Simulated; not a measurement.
Two isomers of C4H7Cl: A = `C=C(Cl)CC`, B = `C=CC(C)Cl`.

Gas-phase electronic energies from the program, PBE0-D4/def2-TZVP geometries. CCSD(T)/CBS is the MP2 limit (def2-TZVPP, def2-QZVPP) plus CCSD(T) − MP2 in def2-TZVPP, frozen cores. Functionals use def2-TZVPP. Each species was taken in one conformer, which may not be the lowest.

**Question.** Which is lower in electronic energy at CCSD(T)/CBS, and by how much? (Best estimate.)

**Answer.** The program gave: A, by 0.7 kcal/mol.

**Question.** Give E(B) − E(A) in kcal/mol with r2SCAN-D4, LDA (SPW92), PBE-D4, HF/def2-TZVPP, MP2/def2-TZVPP, PBE0-D4, CCSD(T)/def2-TZVPP. (Estimate.)

**Answer.** The program gave: r2SCAN-D4 1.9, LDA (SPW92) 2.9, PBE-D4 2.1, HF/def2-TZVPP -0.5, MP2/def2-TZVPP 1.5, PBE0-D4 1.9, CCSD(T)/def2-TZVPP 0.9. The order is the other way round with HF/def2-TZVPP.

**Question.** Does the order hold for the free energy at 298.15 K (harmonic terms from PBE0-D4)? (An estimate is asked.)

**Answer.** The program gave: Yes: G(B) − G(A) = +0.7 kcal/mol, for one conformer each.

Largest T1 diagnostic: 0.010.

At CCSD(T), def2-SVP lies +0.9 kcal/mol from the extrapolated value and def2-TZVPP +0.2 kcal/mol. Leaving LDA and LC-ωPBE aside and taking each functional with its dispersion term where it has one, the values, not all of them listed here, spread over 1.4 kcal/mol, from BHLYP-D4 to PBE-D4. LDA lies +0.9 kcal/mol from PBE without D4.

Wall-clock times of runs on species here (12 atoms): PBE-D4/def2-TZVPP single point (2 runs), 2.6 to 2.7 s each; BHLYP-D4/def2-TZVPP single point (2 runs), 3.3 s each; MP2/def2-QZVPP single point (2 runs), 27 to 28 s each; CCSD(T)/def2-TZVPP single point (2 runs), 3 to 3.1 min each. They ran on 4 threads of Arm Neoverse V1. The hosts were shared with other jobs. The program was a development build.
